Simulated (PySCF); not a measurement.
# [BNH4]− (SMILES [BH2-]N): U-wB97X-V/STO-3G

Aim: the vertical doublet–quartet gap of [BNH4]− at U-wB97X-V/STO-3G, from 2 runs. The job is set up through a Python script.

The calculation is run with PySCF 2.14.0.

7 further runs of the same task are left out: 7 set aside as unsound or not needed.

### 1 The system as given

[BNH4]−: 6 atoms, total charge -1, spin state doublet. SMILES: `[BH2-]N`. The shape is that of a GFN2-xTB optimisation.

Bond lengths: B1–N2 1.573 Å, B1–H3 1.274 Å, B1–H4 1.250 Å, N2–H5 1.029 Å, N2–H6 1.021 Å. Angles: B1–N2–H5 111.6°, B1–N2–H6 108.4°, N2–B1–H3 113.0°, N2–B1–H4 110.8°, H5–N2–H6 104.9°, H3–B1–H4 110.4°.

### 2 The energy at U-wB97X-V/STO-3G

calc.py reads:

```python
from pyscf import gto, dft

mol = gto.Mole()
mol.atom = '''
B     -0.409200    -0.684370     0.181230
N     -0.175110     0.868880     0.098520
H      0.620240    -1.323070     0.573900
H     -0.807710    -1.131940    -0.915350
H      0.296220     1.134010    -0.776380
H      0.475560     1.136490     0.838070
'''
mol.verbose = 4
mol.charge = -1
mol.basis = 'sto-3g'
mol.max_memory = 1860
mol.spin = 1
mol.build()

calc0 = dft.UKS(mol)
calc0.xc = 'wb97x-v'
calc0.grids.level = 5
calc0.conv_tol = 1e-10
calc0.nlcgrids.level = 1
calc0.kernel()
if not calc0.converged:
    calc0 = calc0.newton().run(calc0.mo_coeff, calc0.mo_occ)

e_tot = calc0.e_tot
print('E(%s) = %.9f' % ('WB97X-V', e_tot))
```

Command:

```
$ OMP_NUM_THREADS=1 python calc.py
```

Output:

```text
PySCF version 2.14.0

[INPUT] num. atoms = 6
[INPUT] num. electrons = 17
[INPUT] charge = -1
[INPUT] spin (= nelec alpha-beta = 2S) = 1
[INPUT] symmetry False subgroup None
[INPUT] Mole.unit = angstrom
[INPUT] Symbol           X                Y                Z      unit          X                Y                Z       unit  Magmom
[INPUT]  1 B     -0.409200000000  -0.684370000000   0.181230000000 AA   -0.773275930172  -1.293271867869   0.342475065555 Bohr   0.0
[INPUT]  2 N     -0.175110000000   0.868880000000   0.098520000000 AA   -0.330909941673   1.641945235112   0.186175817792 Bohr   0.0
[INPUT]  3 H      0.620240000000  -1.323070000000   0.573900000000 AA    1.172083731500  -2.500239943628   1.084513822888 Bohr   0.0
[INPUT]  4 H     -0.807710000000  -1.131940000000  -0.915350000000 AA   -1.526350688072  -2.139056589440  -1.729760808121 Bohr   0.0
[INPUT]  5 H      0.296220000000   1.134010000000  -0.776380000000 AA    0.559774672619   2.142968322518  -1.467145568590 Bohr   0.0
[INPUT]  6 H      0.475560000000   1.136490000000   0.838070000000 AA    0.898678155798   2.147654843307   1.583722773214 Bohr   0.0

nuclear repulsion = 30.1672177739543
number of shells = 10
number of NR pGTOs = 42
number of NR cGTOs = 14
basis = sto-3g
ecp = {}

[... 45 lines left out ...]
WARN: HOMO 0.0297892699496093 >= LUMO 0.0297892699496096
[... 42 lines left out ...]
converged SCF energy = -80.7261756016738  <S^2> = 0.75168633  2S+1 = 2.0016856
E(WB97X-V) = -80.726175602
```

Wall time 20 s (1 thread of Arm Neoverse V1, shared host); peak memory 0.18 GiB.

### 3 The quartet

calc.py reads:

```python
from pyscf import gto, dft

mol = gto.M(
    atom='''
B     -0.773276    -1.293272     0.342475
N     -0.330910     1.641945     0.186176
H      1.172084    -2.500240     1.084514
H     -1.526351    -2.139057    -1.729761
H      0.559775     2.142968    -1.467146
H      0.898678     2.147655     1.583723
''',
    spin=3,
    unit='bohr',
    max_memory=1860,
    charge=-1,
    verbose=3,
    basis='sto-3g',
)

ks = dft.UKS(mol)
ks.xc = 'wb97x-v'
ks.grids.level = 5
ks.conv_tol = 1e-10
ks.nlcgrids.level = 1
ks.kernel()
if not ks.converged:
    ks = ks.newton().run(ks.mo_coeff, ks.mo_occ)

e_tot = ks.e_tot
print('E = %.10f Eh' % e_tot)
```

Command:

```
$ OMP_NUM_THREADS=1 python calc.py
```

Output:

```text
WARN: HOMO 0.375427939593182 >= LUMO -0.247056830519641

WARN: HOMO 0.558561845075118 >= LUMO 0.393279593014874

WARN: HOMO 0.492819693689499 >= LUMO 0.329379036823921

WARN: HOMO 0.487208059097595 >= LUMO 0.347589458112129

WARN: HOMO 0.478249622262025 >= LUMO 0.352628153682295

WARN: HOMO 0.480244721213808 >= LUMO 0.353111839904151

WARN: HOMO 0.479623070187766 >= LUMO 0.353599717464365

WARN: HOMO 0.480141210598118 >= LUMO 0.353536244472947

WARN: HOMO 0.480091916969085 >= LUMO 0.35367449960271

WARN: HOMO 0.480197057932939 >= LUMO 0.353632404749493

WARN: HOMO 0.480144312668983 >= LUMO 0.353657383420844

WARN: HOMO 0.48016061807374 >= LUMO 0.353651988325602

WARN: HOMO 0.480156860574383 >= LUMO 0.35365223763909

WARN: HOMO 0.48015671647162 >= LUMO 0.353653214792679

WARN: HOMO 0.480156961186806 >= LUMO 0.353653119102866

WARN: HOMO 0.480157013301426 >= LUMO 0.353653200946808

converged SCF energy = -80.2994362801495  <S^2> = 3.7519677  2S+1 = 4.0009838
E = -80.2994362801 Eh
```

Run time: 29 s. Hardware: 1 thread of Arm Neoverse V1, shared host; peak memory 0.18 GiB.

### 4 Results

Level: U-wB97X-V/STO-3G.

```
                                        quantity         value
                           doublet: total energy  -80.72618 Eh
     doublet: HOMO energy (highest over α and β)       5.23 eV
      doublet: LUMO energy (lowest over α and β)      15.75 eV
                                   doublet: ⟨S²⟩         0.752
                           quartet: total energy  -80.29944 Eh
     quartet: HOMO energy (highest over α and β)      13.07 eV
                                   quartet: ⟨S²⟩         3.752
vertical energy of the quartet above the doublet     11.612 eV
```

What this shows: At this shape the quartet lies 11.61 eV (268 kcal/mol) above the doublet. For an anion a state so high probably lies above electron detachment. In a minimal basis such a difference can be off by several eV, whatever the method. The HOMO (doublet) lies at positive energy, 5.23 eV; only total energies tell whether the electron is bound. The HOMO (quartet) lies at positive energy, 13.07 eV; only total energies tell whether the electron is bound.
